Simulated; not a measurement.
A run for the program: R-CCSD(T)/aug-cc-pVDZ on CH3F (SMILES CF) with ghost functions, monomers drawn apart or pushed together.

Input:
```yaml
crystal:
  periodic: [false, false, false]
  atoms:
    - {symbol: C, position_ang: [0.03433475, -0.32516488, 3.78717469]}
    - {symbol: F, position_ang: [-0.65826894, -1.05929141, 2.82835280]}
    - {symbol: H, position_ang: [0.74125325, -0.98662353, 4.28922872]}
    - {symbol: H, position_ang: [0.56370682, 0.48623352, 3.28770164]}
    - {symbol: H, position_ang: [-0.68263503, 0.07507204, 4.50486336]}
basis:
  gaussian:
    orbitals: aug-cc-pVDZ
    ghost_atoms:
      - {symbol: C, position_ang: [0.09766566, 0.39493887, 0.63919541]}
      - {symbol: O, position_ang: [-0.44639982, -0.17279041, -0.16476664]}
magnetization: {spin_polarized: false}
correlation: {method: ccsd_t, electrons: outside_noble_gas}
scf: {lower_state_search: off}
```

The head of its log:

```
WARN dft: RAYON_NUM_THREADS=1 ignored (pool sized by the plan → 1); use --threads N
Functional definition: HF
these checks for a lower state are left out or cut short: stability, starts, cluster_reference, orbital_swaps, neighbouring_geometries, increment
integrals: 0.18 GiB planned
955 factors; integrals over basis functions are off by at most 4.8e-4 eV
mean field: 0.22 GiB planned
mean field evaluation 1: about -3783.0168 eV, gradient 2.0e1 eV
mean field evaluation 2: about -3783.0172 eV, gradient 2.0e1 eV
mean field evaluation 4: about -3783.9349 eV, gradient 2.4e0 eV
mean field evaluation 8: about -3783.9491 eV, gradient 3.3e-5 eV
mean field -3783.94906137 eV, -139.0575631524 hartree, gradient 1.2e-6 eV, S^2 0.000000; 0 other end points of the search recorded, 0 dependent functions left out
2 core orbitals not correlated
reference -3783.94906137 eV, -139.0575631524 hartree; 7, 7 occupied and 110, 110 virtual orbitals, 955 factors
```

Give the final energy of this run.

-139.4472 hartree (reference determinant -139.0576, T1 diagnostic 0.011).
